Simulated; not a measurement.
Molecule: propyne, C$_{3}$H$_{4}$, charge 0, multiplicity 1. SMILES: C#CC
Coordinates optimised at B3LYP-D3(BJ)/def2-TZVP:
```xyz
7

C     -0.0011    -0.0004     0.2181
C     -0.0068    -0.0029     1.4176
C      0.0060     0.0025    -1.2360
H     -0.0119    -0.0051     2.4795
H      0.0152     1.0232    -1.6237
H      0.8874    -0.5130    -1.6226
H     -0.8790    -0.5002    -1.6311
```
Charge 0, spin multiplicity 1.

Wanted: atomisation energy, in kcal/mol. Set-up: no dispersion term unless named; non-relativistic; atomisation electronic, to ground-state atoms; frozen cores in correlated levels; open shells spin-unrestricted; no spin-orbit coupling. CBS(X,Y): correlation extrapolated as X^-3; Hartree-Fock from the larger set. The bracket is a focal-point correction in the basis named. Ab initio and DFT rows: single points at B3LYP-D3(BJ) geometries.

```json
[
 {"species": "C#CC", "coefficient": "-1", "E at B3LYP/STO-3G, Eh": "-115.21550", "E at PBE/def2-TZVPD, Eh": "-116.53442"},
 {"species": "C atom", "coefficient": "+3", "E at B3LYP/STO-3G, Eh": "-37.35240", "E at PBE/def2-TZVPD, Eh": "-37.79605"},
 {"species": "H atom", "coefficient": "+4", "E at B3LYP/STO-3G, Eh": "-0.46753", "E at PBE/def2-TZVPD, Eh": "-0.49962"}
]
```

Coupled cluster is a level with limits of its own, used here on species with T1 under 0.025 (0.045 for open shells) and stable references: RI-MP2/CBS(aug-cc-pVTZ,aug-cc-pVQZ)+[CCSD(T)-MP2]/aug-cc-pVTZ. Value to compare with, RI-MP2/CBS(aug-cc-pVTZ,aug-cc-pVQZ)+[CCSD(T)-MP2]/aug-cc-pVTZ: 703.0 kcal/mol. 1 Eh = 627.5095 kcal/mol.

Q: Work the quantity out at each level, and compare with RI-MP2/CBS(aug-cc-pVTZ,aug-cc-pVQZ)+[CCSD(T)-MP2]/aug-cc-pVTZ.

A: 
- B3LYP/STO-3G: the sum of coefficient times E is 1.28818 Eh, or 808.35 kcal/mol. Result: 808.3 kcal/mol. Its difference against RI-MP2/CBS(aug-cc-pVTZ,aug-cc-pVQZ)+[CCSD(T)-MP2]/aug-cc-pVTZ is 105.3 kcal/mol.
- PBE/def2-TZVPD: the sum of coefficient times E is 1.14779 Eh, or 720.25 kcal/mol. Result: 720.2 kcal/mol. Its difference against RI-MP2/CBS(aug-cc-pVTZ,aug-cc-pVQZ)+[CCSD(T)-MP2]/aug-cc-pVTZ is 17.2 kcal/mol.
